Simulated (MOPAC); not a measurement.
MOPAC input (PM3):

```
PM3 FORCE THERMO(298,298) PRECISE LET CHARGE=1 GEO-OK AUX(PRECISION=9) THREADS=1
CHO

C     0.00000000 1    0.00000000 1   -0.52382610 1
O    -0.00000000 1   -0.00000000 1    0.59749990 1
H    -0.00000000 1   -0.00000000 1   -1.61943572 1
```

From the last part of the output:

```
     H    3   4.704221   0.483239   4.710107

          HEAT OF FORMATION =     176.887375 KCALS/MOLE

          ZERO POINT ENERGY      10.107 KCAL/MOL

           NORMAL COORDINATE ANALYSIS (Total motion = 1 Angstrom)

   Root No.       1         2         3         4

                 1 Pi      1 Pi      1 Sig     2 Sig

                 897.5     897.5    2255.6    3019.2

   x  C    1   -0.0000    0.0000   -0.2152   -0.1309
   y  C    1   -0.1351   -0.0031   -0.0000   -0.0000
   z  C    1    0.0031   -0.1351   -0.0000    0.0000
   x  O    2    0.0000   -0.0000    0.1985    0.0465
   y  O    2    0.0501    0.0012    0.0000    0.0000
   z  O    2   -0.0012    0.0501    0.0000   -0.0000
   x  H    3    0.0000   -0.0000   -0.5863    0.8226
   y  H    3    0.8145    0.0189    0.0000    0.0000
   z  H    3   -0.0189    0.8145   -0.0000    0.0000

           MASS-WEIGHTED COORDINATE ANALYSIS (NORMAL COORDINATES)

   Root No.       1         2         3         4

                 1 Pi      1 Pi      1 Sig     2 Sig

                 897.5     897.5    2255.6    3019.2

   x  C    1   -0.0000    0.0000   -0.6024   -0.4724
   y  C    1   -0.4860   -0.0112   -0.0000   -0.0000
   z  C    1    0.0112   -0.4860   -0.0000    0.0000
   x  O    2    0.0000   -0.0000    0.6412    0.1935
   y  O    2    0.2081    0.0048    0.0000    0.0000
   z  O    2   -0.0048    0.2081    0.0000   -0.0000
   x  H    3    0.0000   -0.0000   -0.4753    0.8598
   y  H    3    0.8485    0.0196    0.0000    0.0000
   z  H    3   -0.0196    0.8485   -0.0000    0.0000

          DESCRIPTION OF VIBRATIONS

 VIBRATION          2    1Pi         ATOM PAIR     ENERGY CONTRIBUTION    RADIAL
 FREQUENCY           897.50         C 1 -- H 3         +92.1% ( 95.7%)      0.0%
 TRANSITION DIPOLE   0.3578         C 1 -- O 2          +7.9% ( 27.9%)      0.0%
 TRAVEL (Ang.)       0.2478
 REDUCED MASS        1.2237
 EFFECTIVE MASS      2.9422
 FORCE CONSTANT      0.5807

 VIBRATION          3    1Sig        ATOM PAIR     ENERGY CONTRIBUTION    RADIAL
 FREQUENCY          2255.64         C 1 -- O 2         +70.6% ( 94.8%)    100.0%
 TRANSITION DIPOLE   2.2944         C 1 -- H 3         +29.4% ( 61.2%)    100.0%
 TRAVEL (Ang.)       0.0830
 REDUCED MASS        4.3382
 EFFECTIVE MASS     11.8522
 FORCE CONSTANT     13.0048

 VIBRATION          4    2Sig        ATOM PAIR     ENERGY CONTRIBUTION    RADIAL
 FREQUENCY          3019.15         C 1 -- H 3         +85.3% ( 96.7%)    100.0%
 TRANSITION DIPOLE   1.0166         C 1 -- O 2         +14.7% ( 40.1%)    100.0%
 TRAVEL (Ang.)       0.1381
 REDUCED MASS        1.1718
 EFFECTIVE MASS      3.4163
 FORCE CONSTANT      6.2932

      SYMMETRY NUMBER FOR POINT-GROUP C*v =  1

          SYSTEM IS A GROUND STATE

 CHO

          MOLECULE IS LINEAR

          THERE ARE  4 GENUINE VIBRATIONS IN THIS SYSTEM
          THIS THERMODYNAMICS CALCULATION IS LIMITED TO
          MOLECULES WHICH HAVE NO INTERNAL ROTATIONS

                    CALCULATED THERMODYNAMIC PROPERTIES
                                          *
   TEMP. (K)   PARTITION FUNCTION   H.O.F.    ENTHALPY  HEAT CAPACITY ENTROPY
                                   KCAL/MOL   CAL/MOLE    CAL/K/MOL  CAL/K/MOL

 298.00  VIB.     0.1027D+01                    68.3813     1.0103     0.2820
         ROT.     0.1420D+03                   592.1869     1.9872    11.8357
         INT.     0.1458D+03                   660.5682     2.9975    12.1177
         TRA.     0.1511D+27                  1480.4672     4.9680    36.0278
         TOT.                      176.887    2141.0354     7.9655    48.1454

   *: NOTE: HEATS OF FORMATION ARE RELATIVE TO THE
            ELEMENTS IN THEIR STANDARD STATE AT 298K
              (=  Standard Enthalpy of Formation).

            Hvib:  Zero-point energy is not included.
                   frequencies of less than zero cm-1 are not included.
            Hrot = (3/2)RT
            Htra = (3/2)RT + pV = (5/2)RT

            Heat capacity is Cp, not Cv

          For more information, see: HTTP://OpenMOPAC.net/Manual/thermochemistry.html

           FORCE CONSTANT IN CARTESIAN COORDINATES (Millidynes/A)

    ATOM   CHEMICAL       X               Y               Z
   NUMBER   SYMBOL  FORCE CONSTANT  FORCE CONSTANT  FORCE CONSTANT

      1       C       27.463982        1.346090        1.346090
      2       O       22.939759        0.327640        0.327640
      3       H        4.684652        0.344528        0.344528

 **********************
 *                    *
 * JOB ENDED NORMALLY *
 *                    *
 **********************

 == MOPAC DONE ==
```

The dipole moment of an ion depends on the origin.
